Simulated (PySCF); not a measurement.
These are B3LYP-D3(BJ)/def2-TZVP // PBE0-D3(BJ)/def2-TZVP (PySCF) values and carry that method's errors. All species are isolated molecules in the gas phase. B3LYP has the VWN-RPA correlation part, as in Gaussian. Excitations are Tamm–Dancoff values on a coarser integration grid. The basis has no diffuse functions, so Rydberg states are missing or too high.

Reference species (SMILES): `C=C(C)C` (neutral, multiplicity 1).

```
Property                                       Value
-------------------------------------------  -------
S1 oscillator strength                         0.002
S1–T1 gap (TDA)                              2.39 eV
brightest of the four lowest singlets (TDA)  7.61 eV
```

Changed species: `C/C=C/C`.

Q: What does the change do to the S1 oscillator strength, S1–T1 gap (TDA) and brightest of the four lowest singlets (TDA)?

A: the S1 oscillator strength stays essentially unchanged; the S1–T1 gap (TDA) goes up by 0.24 eV, to 2.63 eV; the brightest of the four lowest singlets (TDA) increases by 0.07 eV, to 7.68 eV.
